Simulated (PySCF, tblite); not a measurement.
# C₃H₄O₃: diradical character

What do calculations give for the diradical character of C₃H₄O₃ (`[CH2]C(=O)O[CH]O`)?

Computed with tblite 0.8.0 and PySCF 2.14.0 and routines of our own; the level stands in each step. Atoms count from 0.

## Step 1: The starting structure

10 atoms, charge 0, high-spin multiplicity 3; geometry from: distance geometry.

## Step 2: Relaxing the molecule with GFN2-xTB, multiplicity 3

Job settings and geometry (Å):

```
{"job": {"kind": "relax", "method": "GFN2-xTB"}, "charge": 0, "multiplicity": 3}
C     -2.088300     0.165800    -0.110800
C     -0.638400     0.040400     0.275600
O     -0.222300     0.557500     1.344200
O      0.197000    -0.664600    -0.597400
C      1.580100    -0.788300    -0.235900
O      2.053600     0.539100    -0.153400
H     -2.362700     1.217100     0.173900
H     -2.698200    -0.556800     0.487200
H      1.523500    -1.165600     0.824200
H      2.655700     0.655300     0.621200
```

The run is started by

```sh
$ OMP_NUM_THREADS=1 python exch_run.py task.json out
```

One launch serves the whole session: the jobs run in the order shown.

Standard output:

```text
step      E/eV     max force
  0    -556.39582    4.909
  1    -556.95724    3.898
  2    -557.20421    1.068
  3    -557.28948    0.659
  4    -557.32454    0.496
  5    -557.34620    0.451
  6    -557.37386    0.593
  7    -557.40465    0.626
  8    -557.44035    0.541
  9    -557.48086    0.739
 10    -557.53087    0.864
 11    -557.58823    0.808
 12    -557.64071    0.588
 13    -557.67647    0.592
 14    -557.70145    1.056
 15    -557.72600    0.935
 16    -557.76938    0.548
 17    -557.82554    0.375
 18    -557.85509    0.433
 19    -557.87327    0.399
 20    -557.89005    0.280
 21    -557.89905    0.254
 22    -557.90582    0.226
 23    -557.91329    0.211
 24    -557.92059    0.227
 25    -557.92572    0.185
 26    -557.92877    0.127
 27    -557.93071    0.155
 28    -557.93248    0.120
 29    -557.93420    0.093
 30    -557.93531    0.093
 31    -557.93644    0.111
 32    -557.93818    0.131
 33    -557.94079    0.164
 34    -557.94341    0.136
 35    -557.94490    0.062
 36    -557.94549    0.062
 37    -557.94583    0.049
 38    -557.94620    0.063
 39    -557.94655    0.063
 40    -557.94699    0.067
 41    -557.94762    0.094
 42    -557.94850    0.102
 43    -557.94931    0.079
 44    -557.94973    0.058
 45    -557.94990    0.046
 46    -557.95003    0.043
 47    -557.95023    0.037
 48    -557.95046    0.042
 49    -557.95063    0.035
 50    -557.95075    0.032
 51    -557.95082    0.023
 52    -557.95088    0.024
 53    -557.95093    0.020
 54    -557.95098    0.019
```

Step by step: (not every step is listed)

```csv
step,energy from step 0 (eV),largest force (eV/Å)
0,0.0000,4.9085
1,-0.5614,3.8980
2,-0.8084,1.0676
3,-0.8937,0.6592
4,-0.9287,0.4965
5,-0.9504,0.4513
6,-0.9780,0.5927
7,-1.0088,0.6259
8,-1.0445,0.5405
12,-1.2449,0.5877
16,-1.3736,0.5479
20,-1.4942,0.2799
24,-1.5248,0.2272
28,-1.5367,0.1204
32,-1.5424,0.1306
36,-1.5497,0.0617
40,-1.5512,0.0672
44,-1.5539,0.0580
48,-1.5546,0.0422
49,-1.5548,0.0348
50,-1.5549,0.0320
51,-1.5550,0.0228
52,-1.5551,0.0242
53,-1.5551,0.0203
54,-1.5552,0.0191
```

Distances of close pairs at the start and the end, largest changes first:

```csv
bond,before (Å),after (Å),change (Å)
C0–C1,1.506,1.426,-0.079
O3–C4,1.435,1.362,-0.073
C4–O5,1.412,1.351,-0.061
C0–H6,1.123,1.074,-0.049
C0–H7,1.119,1.073,-0.046
C4–H8,1.127,1.081,-0.046
C1–O2,1.258,1.215,-0.043
O5–H9,0.988,0.966,-0.022
```

The final coordinates are the input of the step that follows.

## Step 3: Optimising the geometry at PBE0-D3(BJ)/def2-SVP, multiplicity 3

Job settings and geometry (Å):

```
{"job": {"kind": "geom", "xc": "PBE0", "basis": "def2-SVP", "d3": "d3bj", "grid": 1, "mult": 3}, "charge": 0, "multiplicity": 3}
C     -2.052987     0.217523     0.157811
C     -0.670212     0.274718     0.503369
O     -0.148014     1.103335     1.222691
O      0.039217    -0.747109    -0.094590
C      1.399419    -0.761934    -0.020147
O      2.059924     0.392840    -0.254553
H     -2.707398     0.998655     0.496216
H     -2.416714    -0.565569    -0.479005
H      1.832539    -1.529552     0.605576
H      2.681991     0.626300     0.446377
```

Standard output:

```text
step   0  E = -341.65246067  max force = 0.021037
step   1  E = -341.65310172  max force = 0.016310
step   2  E = -341.65503213  max force = 0.004581
step   3  E = -341.65598637  max force = 0.004687
step   4  E = -341.65644204  max force = 0.009909
step   5  E = -341.65685818  max force = 0.002732
step   6  E = -341.65697646  max force = 0.002179
step   7  E = -341.65704144  max force = 0.001424
step   8  E = -341.65708039  max force = 0.000948
step   9  E = -341.65717521  max force = 0.002064
step  10  E = -341.65720410  max force = 0.003613
step  11  E = -341.65691006  max force = 0.010235
step  12  E = -341.65715433  max force = 0.006215
step  13  E = -341.65739929  max force = 0.001964
step  14  E = -341.65749169  max force = 0.001794
step  15  E = -341.65766199  max force = 0.002082
step  16  E = -341.65794005  max force = 0.002060
step  17  E = -341.65817087  max force = 0.002915
step  18  E = -341.65894043  max force = 0.004254
step  19  E = -341.65769169  max force = 0.012360
step  20  E = -341.65883135  max force = 0.005131
step  21  E = -341.65912287  max force = 0.002695
step  22  E = -341.65926700  max force = 0.004617
step  23  E = -341.65961179  max force = 0.003948
step  24  E = -341.66009002  max force = 0.003783
step  25  E = -341.66076559  max force = 0.002896
step  26  E = -341.66152635  max force = 0.002537
step  27  E = -341.66228835  max force = 0.003218
step  28  E = -341.66305537  max force = 0.005515
step  29  E = -341.66444209  max force = 0.014085
step  30  E = -341.66321059  max force = 0.039376
step  31  E = -341.66746944  max force = 0.013192
step  32  E = -341.66804533  max force = 0.006497
step  33  E = -341.66858545  max force = 0.002328
step  34  E = -341.66863055  max force = 0.001590
step  35  E = -341.66864974  max force = 0.000715
step  36  E = -341.66865486  max force = 0.000218
optimisation converged
```

Run time: 3.3 min. Hardware: 1 thread of Arm Neoverse V1, shared host; peak memory 0.42 GiB.

Relaxation path: (not every step is listed) (the energy doesn't fall at every step)

```csv
step,energy from step 0 (eV),largest force component (eV/Å)
0,0.0000,1.0818
1,-0.0174,0.8387
2,-0.0700,0.2356
3,-0.0959,0.2410
4,-0.1083,0.5095
5,-0.1197,0.1405
6,-0.1229,0.1120
7,-0.1246,0.0732
8,-0.1257,0.0487
10,-0.1291,0.1858
12,-0.1277,0.3196
14,-0.1369,0.0923
16,-0.1491,0.1059
18,-0.1763,0.2187
20,-0.1734,0.2638
22,-0.1852,0.2374
24,-0.2076,0.1945
26,-0.2467,0.1305
28,-0.2883,0.2836
30,-0.2925,2.0248
31,-0.4084,0.6784
32,-0.4241,0.3341
33,-0.4388,0.1197
34,-0.4400,0.0818
35,-0.4405,0.0368
36,-0.4407,0.0112
```

Distances of close pairs at the start and the end, largest changes first:

```csv
bond,before (Å),after (Å),change (Å)
C1–O3,1.380,1.341,-0.039
O3–C4,1.362,1.398,+0.035
C0–C1,1.426,1.448,+0.021
C0–H7,1.073,1.090,+0.017
C4–O5,1.351,1.333,-0.017
C0–H6,1.074,1.090,+0.016
O5–H9,0.966,0.979,+0.013
C4–H8,1.081,1.093,+0.012
```

The next job starts from the end point, and lists it.

```csv
at the end point,value
point group (found at 0.08 Å tolerance),C1
dipole moment (D),n/a
⟨S²⟩,2.012
```

## Step 4: Diradical character: CASSCF and SC-NEVPT2/def2-SVP (2,2), geometry of multiplicity 3

Job settings and geometry (Å):

```
{"job": {"kind": "cas", "basis": "def2-SVP", "active": "magnetic"}, "charge": 0, "high_spin_multiplicity": 3}
C     -1.971188     0.199129     0.206045
C     -0.534233     0.373707     0.230859
O      0.013914     1.445635     0.438904
O      0.139182    -0.762380    -0.001190
C      1.534085    -0.726274    -0.082543
O      2.190745     0.030002     0.797767
H     -2.594811     1.078092     0.367484
H     -2.411415    -0.781700     0.024272
H      1.927619    -1.737264    -0.215676
H      1.723866     0.890260     0.817823
```

Level: CASSCF and SC-NEVPT2/def2-SVP spin states, gas phase.

Standard output:

```text
start orbitals: natural orbitals of the high-spin HF determinant (converged)
active space: 2 electrons in 2 orbitals, 22 closed; orbitals optimised for multiplicities 3 1
macro   0  E = -340.1729376423  dE =  0.000e+00  |g| = 6.506e-02
macro   1  E = -340.1746801222  dE = -1.742e-03  |g| = 3.174e-02
macro   2  E = -340.1752533046  dE = -5.732e-04  |g| = 1.646e-02
macro   3  E = -340.1753098690  dE = -5.656e-05  |g| = 8.235e-03
macro   4  E = -340.1753238278  dE = -1.396e-05  |g| = 3.502e-03
macro   5  E = -340.1753250329  dE = -1.205e-06  |g| = 1.252e-03
macro   6  E = -340.1753252082  dE = -1.753e-07  |g| = 3.499e-04
macro   7  E = -340.1753252301  dE = -2.187e-08  |g| = 1.723e-04
CASSCF converged, mean energy = -340.1753252301
2S+1 = 3  root 0  E(CAS) = -340.17344997  E(NEVPT2) = -341.07315457  occupations 1.000 1.000
2S+1 = 1  root 0  E(CAS) = -340.17720049  E(NEVPT2) = -341.07898932  occupations 1.233 0.767
2S+1 = 1  root 1  E(CAS) = -339.87633723  E(NEVPT2) = -341.04187225  occupations 1.999 0.001
2S+1 = 1  root 2  E(CAS) = -339.69916736  E(NEVPT2) = -340.84678316  occupations 2.000 0.000
D(spin-spin) = -0.0582 cm-1, E/D = 0.008
D(spin-orbit) = 0.0008 cm-1, D(total) = -0.0582 cm-1, E/D = 0.012
```

Wall time 3.8 s (1 thread of Arm Neoverse V1, shared host); peak memory 0.42 GiB.

In short:

```csv
quantity,value
J (CASSCF),-412 cm⁻¹
J (NEVPT2),-640 cm⁻¹
low less high spin (NEVPT2),-3.7 kcal/mol
diradical index y0,0.77
zero-field D,-0.058 cm⁻¹
```

Mulliken spin populations of the high-spin state:

```csv
atom,value (e)
C0,0.89
C1,0.04
O2,0.06
O3,0.04
C4,0.89
O5,0.07
H6,0.00
H7,0.00
H8,0.01
H9,0.00
```

## Step 5: Diradical character: CASSCF and SC-NEVPT2/def2-SVP (4,4), geometry of multiplicity 3

The job, as its differences from that of step 4:

```diff
@@ -1,2 +1,2 @@
-{"job": {"kind": "cas", "basis": "def2-SVP", "active": "magnetic"}, "charge": 0, "high_spin_multiplicity": 3}
+{"job": {"kind": "cas", "basis": "def2-SVP", "active": "natural", "max": 6, "thr": 0.006, "orbitals": "high"}, "charge": 0, "high_spin_multiplicity": 3}
 C     -1.971188     0.199129     0.206045
```

Method: CASSCF and SC-NEVPT2/def2-SVP spin states, gas phase.

Standard output:

```text
start orbitals: natural orbitals of the high-spin HF determinant (converged)
active space: 4 electrons in 4 orbitals, 21 closed; orbitals optimised for multiplicities 3
macro   0  E = -340.1973035124  dE =  0.000e+00  |g| = 1.106e-01
macro   1  E = -340.2005897430  dE = -3.286e-03  |g| = 3.562e-02
macro   2  E = -340.2008973313  dE = -3.076e-04  |g| = 1.156e-02
macro   3  E = -340.2009153115  dE = -1.798e-05  |g| = 3.995e-03
macro   4  E = -340.2009174509  dE = -2.139e-06  |g| = 1.923e-03
macro   5  E = -340.2009178720  dE = -4.211e-07  |g| = 6.543e-04
macro   6  E = -340.2009179893  dE = -1.172e-07  |g| = 3.243e-04
macro   7  E = -340.2009180255  dE = -3.629e-08  |g| = 2.147e-04
CASSCF converged, mean energy = -340.2009180255
2S+1 = 3  root 0  E(CAS) = -340.20091803  E(NEVPT2) = -341.07255981  occupations 1.945 1.004 1.000 0.051
2S+1 = 3  root 1  E(CAS) = -339.97528461  E(NEVPT2) = -340.88251358  occupations 1.731 1.054 0.998 0.217
2S+1 = 1  root 0  E(CAS) = -340.20274178  E(NEVPT2) = -341.07621133  occupations 1.946 1.183 0.821 0.050
2S+1 = 1  root 1  E(CAS) = -339.99009024  E(NEVPT2) = -340.92918401  occupations 1.849 1.418 0.592 0.141
2S+1 = 1  root 2  E(CAS) = -339.91835258  E(NEVPT2) = -340.99151996  occupations 1.953 1.855 0.102 0.090
D(spin-spin) = -0.0495 cm-1, E/D = 0.025
D(spin-orbit) = 0.0004 cm-1, D(total) = -0.0494 cm-1, E/D = 0.023
```

Run time: 2.3 s. Hardware: 1 thread of Arm Neoverse V1, shared host; peak memory 0.42 GiB.

J and the spin gap of this run are not to be taken as properties: the orbitals were optimised for multiplicity 3 alone, so the other state lies too high.

## Step 6: Diradical character: HF/def2-SVP, geometry of multiplicity 3

The job, as its differences from that of step 5:

```diff
@@ -1,2 +1,2 @@
-{"job": {"kind": "cas", "basis": "def2-SVP", "active": "natural", "max": 6, "thr": 0.006, "orbitals": "high"}, "charge": 0, "high_spin_multiplicity": 3}
+{"job": {"kind": "bs", "xc": "HF", "basis": "def2-SVP", "rks": true, "grid": 1}, "charge": 0, "high_spin_multiplicity": 3}
 C     -1.971188     0.199129     0.206045
```

With the program's defaults for keys left out, this is: HF/def2-SVP high-spin, broken-symmetry and restricted single points, gas phase.

Standard output:

```text
high-spin state, multiplicity 3
final grid: 88736 points
cycle   1  E = -339.9666497851  dE =  1.268e+00  |g| = 6.557e-01  |ddm| = 2.421e+00
cycle   2  E = -340.1068990415  dE = -1.402e-01  |g| = 4.208e-01  |ddm| = 8.347e-01
cycle   3  E = -340.1750449054  dE = -6.815e-02  |g| = 7.973e-02  |ddm| = 3.655e-01
cycle   4  E = -340.1802320469  dE = -5.187e-03  |g| = 3.836e-02  |ddm| = 1.097e-01
cycle   5  E = -340.1816806936  dE = -1.449e-03  |g| = 1.711e-02  |ddm| = 5.860e-02
cycle   6  E = -340.1822597394  dE = -5.790e-04  |g| = 1.073e-02  |ddm| = 3.782e-02
cycle   7  E = -340.1825661014  dE = -3.064e-04  |g| = 6.469e-03  |ddm| = 3.007e-02
cycle   8  E = -340.1827265974  dE = -1.605e-04  |g| = 4.615e-03  |ddm| = 2.082e-02
cycle   9  E = -340.1828356757  dE = -1.091e-04  |g| = 3.203e-03  |ddm| = 1.969e-02
cycle  10  E = -340.1828953361  dE = -5.966e-05  |g| = 1.880e-03  |ddm| = 1.793e-02
cycle  11  E = -340.1829153902  dE = -2.005e-05  |g| = 7.410e-04  |ddm| = 1.294e-02
cycle  12  E = -340.1829175081  dE = -2.118e-06  |g| = 2.533e-04  |ddm| = 4.453e-03
cycle  13  E = -340.1829176206  dE = -1.125e-07  |g| = 1.491e-04  |ddm| = 5.659e-04
cycle  14  E = -340.1829176645  dE = -4.393e-08  |g| = 5.253e-05  |ddm| = 7.091e-04
cycle  15  E = -340.1829176680  dE = -3.486e-09  |g| = 2.807e-05  |ddm| = 1.413e-04
converged SCF energy = -340.1829176680

broken-symmetry state, M_S = 0, start: spins of the second site flipped
final grid: 40968 points
cycle   1  E = -340.1810083972  dE = -1.021e-02  |g| = 3.801e-02  |ddm| = 1.575e-01
cycle   2  E = -340.1827194219  dE = -1.711e-03  |g| = 1.987e-02  |ddm| = 6.126e-02
cycle   3  E = -340.1833929600  dE = -6.735e-04  |g| = 1.211e-02  |ddm| = 4.165e-02
cycle   4  E = -340.1835996132  dE = -2.067e-04  |g| = 7.464e-03  |ddm| = 1.945e-02
cycle   5  E = -340.1837620870  dE = -1.625e-04  |g| = 4.244e-03  |ddm| = 2.192e-02
cycle   6  E = -340.1838275670  dE = -6.548e-05  |g| = 3.372e-03  |ddm| = 1.242e-02
cycle   7  E = -340.1838927027  dE = -6.514e-05  |g| = 2.086e-03  |ddm| = 1.775e-02
cycle   8  E = -340.1839202009  dE = -2.750e-05  |g| = 1.101e-03  |ddm| = 1.403e-02
cycle   9  E = -340.1839265653  dE = -6.364e-06  |g| = 3.663e-04  |ddm| = 8.420e-03
cycle  10  E = -340.1839269264  dE = -3.611e-07  |g| = 1.645e-04  |ddm| = 1.582e-03
cycle  11  E = -340.1839269790  dE = -5.256e-08  |g| = 7.423e-05  |ddm| = 5.122e-04
cycle  12  E = -340.1839269881  dE = -9.074e-09  |g| = 3.133e-05  |ddm| = 2.651e-04
converged SCF energy = -340.1839269881

<S^2> high spin = 2.0554, broken symmetry = 1.0341
E(HS) - E(BS) = 221.52 cm-1
J_noodleman = -221.52 cm-1
J_unprojected = -110.76 cm-1
J_yamaguchi = -216.90 cm-1

restricted closed-shell singlet
final grid: 40968 points
cycle   1  E = -339.6278898502  dE =  3.084e-01  |g| = 1.203e+00  |ddm| = 2.023e+00
cycle   2  E = -339.5588165267  dE =  6.907e-02  |g| = 1.381e+00  |ddm| = 2.450e+00
cycle   3  E = -340.0648236713  dE = -5.060e-01  |g| = 2.635e-01  |ddm| = 1.149e+00
cycle   4  E = -340.0851091985  dE = -2.029e-02  |g| = 9.719e-02  |ddm| = 2.365e-01
cycle   5  E = -340.0892097860  dE = -4.101e-03  |g| = 4.466e-02  |ddm| = 1.306e-01
cycle   6  E = -340.0906892165  dE = -1.479e-03  |g| = 1.614e-02  |ddm| = 1.123e-01
cycle   7  E = -340.0910072405  dE = -3.180e-04  |g| = 8.740e-03  |ddm| = 6.562e-02
cycle   8  E = -340.0910624890  dE = -5.525e-05  |g| = 5.203e-03  |ddm| = 2.658e-02
cycle   9  E = -340.0910757953  dE = -1.331e-05  |g| = 2.918e-03  |ddm| = 1.072e-02
cycle  10  E = -340.0910807813  dE = -4.986e-06  |g| = 8.597e-04  |ddm| = 8.257e-03
cycle  11  E = -340.0910812958  dE = -5.145e-07  |g| = 2.941e-04  |ddm| = 2.495e-03
cycle  12  E = -340.0910813537  dE = -5.791e-08  |g| = 1.550e-04  |ddm| = 6.761e-04
cycle  13  E = -340.0910813722  dE = -1.850e-08  |g| = 3.267e-05  |ddm| = 5.880e-04
cycle  14  E = -340.0910813730  dE = -8.497e-10  |g| = 1.556e-05  |ddm| = 7.753e-05
converged SCF energy = -340.0910813730
```

Wall time 2.4 s (1 thread of Arm Neoverse V1, shared host); peak memory 0.42 GiB.

Key values:

```csv
quantity,value
J (Yamaguchi),-217 cm⁻¹
"low less high spin, projected",-1.3 kcal/mol
closed shell less high spin (no spin gap: the broken-symmetry state lies far lower),57.6 kcal/mol
```

## Step 7: Diradical character: BP86/def2-SVP, geometry of multiplicity 3

The job, as its differences from that of step 6:

```diff
@@ -1,2 +1,2 @@
-{"job": {"kind": "bs", "xc": "HF", "basis": "def2-SVP", "rks": true, "grid": 1}, "charge": 0, "high_spin_multiplicity": 3}
+{"job": {"kind": "bs", "xc": "BP86", "basis": "def2-SVP", "rks": true, "grid": 1}, "charge": 0, "high_spin_multiplicity": 3}
 C     -1.971188     0.199129     0.206045
```

With the program's defaults for keys left out, this is: BP86/def2-SVP high-spin, broken-symmetry and restricted single points, gas phase.

Standard output:

```text
high-spin state, multiplicity 3
final grid: 40968 points
cycle   1  E = -342.0205421809  dE = -3.803e-02  |g| = 2.030e-01  |ddm| = 6.915e-01
cycle   2  E = -341.9704847252  dE =  5.006e-02  |g| = 4.039e-01  |ddm| = 4.774e-01
cycle   3  E = -342.0368033721  dE = -6.632e-02  |g| = 7.630e-02  |ddm| = 3.229e-01
cycle   4  E = -342.0388418777  dE = -2.039e-03  |g| = 3.177e-02  |ddm| = 8.446e-02
cycle   5  E = -342.0392404505  dE = -3.986e-04  |g| = 5.875e-03  |ddm| = 2.834e-02
cycle   6  E = -342.0392579421  dE = -1.749e-05  |g| = 2.753e-03  |ddm| = 1.007e-02
cycle   7  E = -342.0392614917  dE = -3.550e-06  |g| = 1.538e-03  |ddm| = 3.691e-03
cycle   8  E = -342.0392623829  dE = -8.912e-07  |g| = 6.876e-04  |ddm| = 1.641e-03
cycle   9  E = -342.0392624641  dE = -8.121e-08  |g| = 1.768e-04  |ddm| = 6.328e-04
cycle  10  E = -342.0392624784  dE = -1.430e-08  |g| = 3.100e-05  |ddm| = 1.899e-04
cycle  11  E = -342.0392624781  dE =  2.949e-10  |g| = 4.124e-05  |ddm| = 7.239e-05
converged SCF energy = -342.0392624781

broken-symmetry state, M_S = 0, start: spins of the second site flipped
final grid: 40968 points
cycle   1  E = -341.9382313366  dE =  9.764e-02  |g| = 3.742e-01  |ddm| = 1.132e+00
cycle   2  E = -340.6551755384  dE =  1.283e+00  |g| = 1.411e+00  |ddm| = 1.950e+00
cycle   3  E = -341.7101683807  dE = -1.055e+00  |g| = 6.084e-01  |ddm| = 1.120e+00
cycle   4  E = -342.0428132324  dE = -3.326e-01  |g| = 1.303e-01  |ddm| = 1.120e+00
cycle   5  E = -342.0527473178  dE = -9.934e-03  |g| = 8.901e-02  |ddm| = 2.327e-01
cycle   6  E = -342.0533092987  dE = -5.620e-04  |g| = 7.277e-02  |ddm| = 2.137e-01
cycle   7  E = -342.0539137906  dE = -6.045e-04  |g| = 6.944e-02  |ddm| = 7.812e-02
cycle   8  E = -342.0543236469  dE = -4.099e-04  |g| = 6.587e-02  |ddm| = 3.313e-02
cycle   9  E = -342.0562733224  dE = -1.950e-03  |g| = 4.411e-02  |ddm| = 4.518e-02
cycle  10  E = -342.0576720109  dE = -1.399e-03  |g| = 1.533e-02  |ddm| = 5.423e-02
cycle  11  E = -342.0578293600  dE = -1.573e-04  |g| = 3.727e-03  |ddm| = 2.936e-02
cycle  12  E = -342.0578442657  dE = -1.491e-05  |g| = 1.058e-03  |ddm| = 1.327e-02
cycle  13  E = -342.0578429543  dE =  1.311e-06  |g| = 1.601e-03  |ddm| = 2.807e-03
cycle  14  E = -342.0578447463  dE = -1.792e-06  |g| = 5.047e-04  |ddm| = 2.030e-03
cycle  15  E = -342.0578449416  dE = -1.954e-07  |g| = 6.947e-05  |ddm| = 8.490e-04
cycle  16  E = -342.0578449422  dE = -6.094e-10  |g| = 5.784e-05  |ddm| = 1.023e-04
converged SCF energy = -342.0578449422

<S^2> high spin = 2.0060, broken symmetry = 0.5242
E(HS) - E(BS) = 4078.38 cm-1
J_noodleman = -4078.38 cm-1
J_unprojected = -2039.19 cm-1
J_yamaguchi = -2752.19 cm-1

restricted closed-shell singlet
final grid: 40968 points
cycle   1  E = -340.2909058757  dE =  1.572e+00  |g| = 2.289e+00  |ddm| = 3.067e+00
cycle   2  E = -304.6420078718  dE =  3.565e+01  |g| = 9.236e+00  |ddm| = 2.989e+01
cycle   3  E = -340.4994973142  dE = -3.586e+01  |g| = 2.254e+00  |ddm| = 2.952e+01
cycle   4  E = -341.3750231214  dE = -8.755e-01  |g| = 1.615e+00  |ddm| = 2.205e+00
cycle   5  E = -341.9324774737  dE = -5.575e-01  |g| = 6.004e-01  |ddm| = 1.387e+00
cycle   6  E = -341.6889806539  dE =  2.435e-01  |g| = 9.165e-01  |ddm| = 2.008e+00
cycle   7  E = -342.0110512753  dE = -3.221e-01  |g| = 3.265e-01  |ddm| = 1.793e+00
cycle   8  E = -341.9517513573  dE =  5.930e-02  |g| = 4.992e-01  |ddm| = 1.199e+00
cycle   9  E = -342.0279323210  dE = -7.618e-02  |g| = 2.641e-01  |ddm| = 3.857e-01
cycle  10  E = -341.9983769139  dE =  2.956e-02  |g| = 3.761e-01  |ddm| = 1.921e-01
cycle  11  E = -341.9958036602  dE =  2.573e-03  |g| = 3.842e-01  |ddm| = 1.526e-02
cycle  12  E = -341.9902859956  dE =  5.518e-03  |g| = 4.072e-01  |ddm| = 2.668e-02
cycle  13  E = -341.9848262232  dE =  5.460e-03  |g| = 4.220e-01  |ddm| = 3.532e-02
cycle  14  E = -341.9307151741  dE =  5.411e-02  |g| = 5.557e-01  |ddm| = 2.169e-01
cycle  15  E = -342.0130651755  dE = -8.235e-02  |g| = 3.241e-01  |ddm| = 3.487e-01
cycle  16  E = -342.0440312860  dE = -3.097e-02  |g| = 1.545e-01  |ddm| = 2.493e-01
cycle  17  E = -342.0501859892  dE = -6.155e-03  |g| = 8.787e-02  |ddm| = 3.622e-01
cycle  18  E = -342.0532425342  dE = -3.057e-03  |g| = 1.654e-02  |ddm| = 1.550e-01
cycle  19  E = -342.0533182286  dE = -7.569e-05  |g| = 3.879e-03  |ddm| = 1.535e-02
cycle  20  E = -342.0533042216  dE =  1.401e-05  |g| = 7.312e-03  |ddm| = 6.400e-03
cycle  21  E = -342.0533219022  dE = -1.768e-05  |g| = 1.648e-03  |ddm| = 7.334e-03
cycle  22  E = -342.0533225753  dE = -6.731e-07  |g| = 1.022e-03  |ddm| = 4.262e-03
cycle  23  E = -342.0533230446  dE = -4.693e-07  |g| = 1.278e-04  |ddm| = 1.754e-03
cycle  24  E = -342.0533230501  dE = -5.478e-09  |g| = 5.066e-05  |ddm| = 1.422e-04
converged SCF energy = -342.0533230501
```

Wall time 22 s (1 thread of Arm Neoverse V1, shared host); peak memory 0.42 GiB.

From this job:

```csv
quantity,value
J (Yamaguchi),-2752 cm⁻¹
"low less high spin, projected",-15.8 kcal/mol
closed shell less high spin,-8.8 kcal/mol
```

(Continued in part 2 of 2.)
